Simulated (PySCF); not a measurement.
Screening by computed properties: pick the candidate that meets the target.

Species are written as SMILES; each is one conformer at its optimised geometry, gas phase, non-relativistic unless stated. Electronic properties by PySCF.

Dipoles, sizes and rotational constants follow the conformer. The torsions of the flexible species, by atom-mapped SMILES:
- `[CH3:1]/[C:2](=[CH:3]/[C:4]([F:5])([F:6])[F:7])[SiH:8]([NH2:9])[NH2:10]`: C2–C3–C4–F5 -179°, C1–C2–Si8–N9 44°, H–N9–Si8–C2 -167°, H–N9–Si8–C2 61°, H–N10–Si8–C2 -69°, H–N10–Si8–C2 70°
- `[CH3:1][CH2:2]/[C:3](=[N:4]/[SiH2:5][NH2:6])[C:7]([F:8])([F:9])[F:10]`: C1–C2–C3–N4 0°, C3–N4–Si5–N6 -138°, C2–C3–C7–F8 -114°, H–N6–Si5–N4 -175°, H–N6–Si5–N4 -37°
- `[CH2:1]=[C:2]=[CH:3][C@H:4]([CH2:5][F:6])[CH2:7][CH2:8][SiH3:9]`: C2–C3–C4–C5 -121°, C3–C4–C5–F6 -63°, C3–C4–C7–C8 -168°, C4–C7–C8–Si9 177°
- `[NH2:1][Si@@H:2]([SiH3:3])[c:4]1[cH:5][cH:6][cH:7][s:8]1`: N1–Si2–C4–C5 -25°, H–N1–Si2–Si3 -169°, H–N1–Si2–Si3 52°
- `[CH2:1]=[C:2]=[CH:3][Si@@H:4]([CH2:5][F:6])[CH2:7][CH2:8][CH3:9]`: C2–C3–Si4–C5 11°, C3–Si4–C5–F6 -66°, C3–Si4–C7–C8 92°, Si4–C7–C8–C9 -63°
- `[CH2:1]=[CH:2]/[CH:3]=[N:4]\[NH:5][CH:6]([CH3:7])[CH3:8]`: C1–C2–C3–N4 179°, C3–N4–N5–C6 166°, N4–N5–C6–C7 52°
- `[CH3:1][O:2][CH:3]=[O:4]`: C1–O2–C3–O4 0°

**Question.** Wanted: HOMO–LUMO gap between 6.1 eV and 7.5 eV (PBE0/pcSseg-1) and dipole moment above 2.3 D (PBE0/pcSseg-1), at GFN2-xTB geometries. Which candidate meets both?
A. `C/C(=C/C(F)(F)F)[SiH](N)N`
B. `CC(C)(Cl)Cl`
C. `N[Si@@H]([SiH3])C1=CC=CS1`
D. `C=C=C[Si@@H](CF)CCC`
E. `C=C=C[C@H](CF)CC[SiH3]`
F. `CC/C(=N/[SiH2]N)C(F)(F)F`

**Answer.** A. Computed values:
```csv
species,HOMO–LUMO gap,dipole moment
N[Si@@H]([SiH3])C1=CC=CS1,6.06 eV,1.51 D
CC/C(=N/[SiH2]N)C(F)(F)F,6.23 eV,1.99 D
C/C(=C/C(F)(F)F)[SiH](N)N,6.54 eV,3.26 D
C=C=C[Si@@H](CF)CCC,7.26 eV,2.24 D
C=C=C[C@H](CF)CC[SiH3],7.74 eV,1.78 D
CC(C)(Cl)Cl,8.63 eV,2.45 D
```

**Question.** Wanted: HOMO energy below -9 eV (PBE0/pcSseg-1) and smallest rotational constant above 1.5 GHz (GFN2-xTB), at GFN2-xTB geometries. Which candidate meets both?
A. `C=C/C=N\NC(C)C`
B. `C/C(=C/C(F)(F)F)[SiH](N)N`
C. `CC(C)(Cl)Cl`
D. `COC=O`
E. `CC(F)C`

**Answer.** E. Computed values:
| species | HOMO energy | smallest rotational constant |
| --- | --- | --- |
| CC(F)C | -9.15 eV | 4.815 GHz |
| CC(C)(Cl)Cl | -8.46 eV | 2.171 GHz |
| COC=O | -8.31 eV | 5.263 GHz |
| C/C(=C/C(F)(F)F)[SiH](N)N | -7.39 eV | 0.630 GHz |
| C=C/C=N\NC(C)C | -5.86 eV | 0.774 GHz |

Timing: 9 timed runs behind this (PBE0/pcSseg-1 NMR shielding; inputs of 8 to 22 atoms) took 4.3 s to 1.7 min of wall time each (median 36 s), on one thread of Arm Neoverse N1 or Arm Neoverse V2 (where recorded). Some hosts were shared, so the times are rough.
